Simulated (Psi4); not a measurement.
**C2H3O2 (SMILES CC([O])=O): UBLYP/aug-cc-pVDZ**

What is the energy change on altering one bond length of C2H3O2 at UBLYP/aug-cc-pVDZ? 

The calculation is run with Psi4 1.11.

### 1 The system as given

The species is C2H3O2 (7 atoms), typed as a doublet with charge 0. SMILES: `CC([O])=O`. The coordinates come from a PBE0-D4/def2-TZVP relaxation.

Bond lengths: C1–C2 1.483 Å, C2–O3 1.251 Å, C2–O4 1.249 Å, C1–H5 1.090 Å, C1–H6 1.092 Å, C1–H7 1.092 Å. Angles: C1–C2–O3 124.3°, C1–C2–O4 124.7°, O3–C2–O4 111.0°, C2–C1–H5 110.3°, C2–C1–H6 109.3°, C2–C1–H7 109.2°, H5–C1–H6 110.1°, H5–C1–H7 109.9°, H6–C1–H7 108.0°.

### 2 A single-point energy at UBLYP/aug-cc-pVDZ

run.py

```python
import psi4

psi4.set_memory('1600 MB')
psi4.set_num_threads(1)
psi4.core.set_output_file('run.log', False)

geom = psi4.geometry("""
0 2
C     -0.205800     0.612400    -0.181600
C      0.251400    -0.748200     0.190400
O      1.053300    -0.992800     1.119400
O     -0.108400    -1.799900    -0.380000
H     -0.923800     0.559300    -0.999400
H     -0.661900     1.090200     0.687400
H      0.656400     1.210900    -0.481900
symmetry c1
""")

options = {'basis': 'aug-cc-pVDZ', 'reference': 'uks', 'puream': True, 'e_convergence': 1e-09, 'd_convergence': 1e-08, 'scf_type': 'pk', 'dft_radial_points': 99, 'dft_spherical_points': 590, 'maxiter': 200}
psi4.set_options(options)

e, wfn = psi4.energy('blyp', molecule=geom, return_wfn=True)
psi4.oeprop(wfn, 'DIPOLE', 'MULLIKEN_CHARGES', 'LOWDIN_CHARGES', title='BLYP')
print(f'blyp energy: {e:.10f} Eh')
```

Command:

```console
$ python run.py
```

run.log (excerpt; [...] marks lines left out):

```text
[...]
  Running in c1 symmetry.
[...]
  Nuclear repulsion =  113.751886211324276
[...]
  Multiplicity = 2
[...]
  Nalpha       = 16
  Nbeta        = 15
[...]
    Number of basis functions: 119
[...]
   @UKS iter   1:  -228.02042413108015   -1.57615e-01   7.40299e-03 DIIS/ADIIS
[...]
   @UKS iter  13:  -228.40016283477067   -3.95062e-12   5.94410e-09 DIIS
[...]
   @S^2 Observed:                7.533238905E-01
[...]
    Orbital Energies [Eh]
    ---------------------
    Alpha Occupied:
       1A    -18.858800     2A    -18.857220     3A    -10.071583
       4A     -9.960853     5A     -1.051776     6A     -0.935964
       7A     -0.707066     8A     -0.506066     9A     -0.462494
      10A     -0.446434    11A     -0.443114    12A     -0.385153
      13A     -0.372594    14A     -0.309151    15A     -0.289627
      16A     -0.283525
    Alpha Virtual:
      17A     -0.051561    18A     -0.028057    19A      0.011823
      20A      0.013671    21A      0.020615    22A      0.054045
      23A      0.055666    24A      0.067553    25A      0.073915
[...]
  @UKS Final Energy:  -228.40016283477067
   => Energetics <=
    Nuclear Repulsion Energy =            113.7518862113242761
    One-Electron Energy =                -536.0117951723262877
    Two-Electron Energy =                 222.8815183755409635
    DFT Exchange-Correlation Energy =     -29.0217722493096311
    Empirical Dispersion Energy =           0.0000000000000000
    VV10 Nonlocal Energy =                  0.0000000000000000
    Total Energy =                       -228.4001628347706685
[...]
 Multipole Moments:
 ------------------------------------------------------------------------------------
     Multipole            Electronic (a.u.)      Nuclear  (a.u.)        Total (a.u.)
 ------------------------------------------------------------------------------------
 L = 1.  Multiply by 2.5417464519 to convert [e a0] to [Debye]
 Dipole X            :          1.1811725           -1.5707630           -0.3895905
 Dipole Y            :         -3.5791762            4.7442647            1.1650885
 Dipole Z            :          0.9565701           -1.2730430           -0.3164728
 Magnitude           :                                                    1.2686083
[...]
  Mulliken Charges: (a.u.)
   Center  Symbol    Alpha    Beta     Spin     Total
       1     C     2.56214  2.54159  0.02055  0.89628
       2     C     2.67212  2.78041 -0.10829  0.54747
       3     O     4.46772  3.92877  0.53895 -0.39649
       4     O     4.43472  3.89655  0.53817 -0.33127
       5     H     0.64425  0.63580  0.00845 -0.28005
       6     H     0.61034  0.60893  0.00141 -0.21926
       7     H     0.60872  0.60795  0.00076 -0.21667
   Total alpha = 16.00000, Total beta = 15.00000, Total charge = -0.00000
  Lowdin Charges: (a.u.)
[...]
```

The script printed:

```text
blyp energy: -228.4001628348 Eh
```

Wall time 38 s (1 thread of Intel Xeon Platinum 8488C (Sapphire Rapids), shared host); peak memory 0.73 GiB.

### 3 The distorted shape

c2h3o2.xyz

```xyz
7
C2H3O2
C     -0.847348     0.808088    -0.924832
C     -0.390148    -0.552512    -0.552832
O      1.053300    -0.992800     1.119400
O     -0.749948    -1.604212    -1.123232
H     -1.565348     0.754988    -1.742632
H     -1.303448     1.285888    -0.055832
H      0.014852     1.406588    -1.225132
```

calc.py

```python
import psi4

psi4.set_memory('1600 MB')
psi4.set_num_threads(1)
psi4.core.set_output_file('run.log', False)

with open('c2h3o2.xyz') as f:
    atoms = ''.join(f.readlines()[2:])
geom = psi4.geometry('0 2\n' + atoms + 'symmetry c1\nno_reorient\nno_com')

psi4.set_options({
    'basis': 'aug-cc-pVDZ',
    'reference': 'uks',
    'puream': True,
    'e_convergence': 1e-09,
    'd_convergence': 1e-08,
    'scf_type': 'pk',
    'dft_radial_points': 99,
    'dft_spherical_points': 590,
    'maxiter': 200,
})

e_tot, wfn = psi4.energy("blyp", return_wfn=True)
psi4.oeprop(wfn, "QUADRUPOLE", "WIBERG_LOWDIN_INDICES", "MULLIKEN_CHARGES")
print(f'blyp energy: {e_tot:.10f} Eh')
```

Command:

```console
$ python calc.py
```

run.log (excerpt; [...] marks lines left out):

```text
[...]
  Running in c1 symmetry.
[...]
  Nuclear repulsion =   96.002649405032358
[...]
  Multiplicity = 2
[...]
  Nalpha       = 16
  Nbeta        = 15
[...]
    Number of basis functions: 119
[...]
   @UKS iter   1:  -227.92168010726098   -6.18413e-01   7.20344e-03 ADIIS/DIIS
[...]
   @UKS iter  20:  -228.27880542077122   -1.41256e-11   6.42841e-09 DIIS
[...]
   @S^2 Observed:                8.260370020E-01
[...]
  @UKS Final Energy:  -228.27880542077122
   => Energetics <=
    Nuclear Repulsion Energy =             96.0026494050323578
    One-Electron Energy =                -500.7559862764471745
    Two-Electron Energy =                 205.2427889954768148
    DFT Exchange-Correlation Energy =     -28.7682575448331903
    Empirical Dispersion Energy =           0.0000000000000000
    VV10 Nonlocal Energy =                  0.0000000000000000
    Total Energy =                       -228.2788054207712207
[...]
 Multipole Moments:
 ------------------------------------------------------------------------------------
     Multipole            Electronic (a.u.)      Nuclear  (a.u.)        Total (a.u.)
 ------------------------------------------------------------------------------------
 L = 1.  Multiply by 2.5417464519 to convert [e a0] to [Debye]
 Dipole X            :         13.9149745          -14.8383261           -0.9233516
 Dipole Y            :         31.2424005          -29.8485567            1.3938437
 Dipole Z            :         21.5975135          -22.5259814           -0.9284679
 Magnitude           :                                                    1.9124411
 L = 2.  Multiply by 1.3450342976 to convert [e a0^2] to [Debye ang]
 Quadrupole XX       :        -99.3392915           81.2263669          -18.1129245
 Quadrupole XY       :         15.3735101          -15.6882717           -0.3147617
[...]
  Mulliken Charges: (a.u.)
   Center  Symbol    Alpha    Beta     Spin     Total
       1     C     2.44748  2.46240 -0.01492  1.09012
       2     C     2.82454  2.98049 -0.15595  0.19497
       3     O     4.80462  3.54759  1.25703 -0.35220
       4     O     4.10689  4.18593 -0.07904 -0.29281
       5     H     0.63425  0.64623 -0.01198 -0.28047
       6     H     0.59117  0.58866  0.00251 -0.17982
       7     H     0.59107  0.58872  0.00235 -0.17978
   Total alpha = 16.00000, Total beta = 15.00000, Total charge = -0.00000
  Wiberg Bond Indices using Orthogonal Lowdin Orbitals:
[...]
```

The script printed:

```text
blyp energy: -228.2788054208 Eh
```

Run time: 53 s. Hardware: 1 thread of Intel Xeon Platinum 8488C (Sapphire Rapids), shared host; peak memory 0.74 GiB.

### 4 Summary of results

At UBLYP/aug-cc-pVDZ:

```
                                                         quantity          value
                                        first shape: total energy  -228.40016 Eh
                                       first shape: dipole moment         3.22 D
                  first shape: HOMO energy (highest over α and β)       -7.50 eV
                   first shape: LUMO energy (lowest over α and β)       -6.01 eV
                                                first shape: ⟨S²⟩          0.753
                                    distorted shape: total energy  -228.27881 Eh
                                   distorted shape: dipole moment         4.86 D
              distorted shape: HOMO energy (highest over α and β)       -5.68 eV
               distorted shape: LUMO energy (lowest over α and β)       -4.85 eV
                                            distorted shape: ⟨S²⟩          0.826
energy change with the C2–O3 bond stretched from 1.251 to 2.252 Å       3.302 eV
```

With the C2–O3 bond stretched from 1.251 to 2.252 Å the energy rises by 3.30 eV (319 kJ/mol). The first shape isn't relaxed at this level, so the change isn't measured from a minimum. Mulliken charges (first shape) run from -0.40 on O3 to +0.90 on C1; in a basis this large or diffuse they mean little. Mulliken charges (distorted shape) run from -0.35 on O3 to +1.09 on C1; in a basis this large or diffuse they mean little.
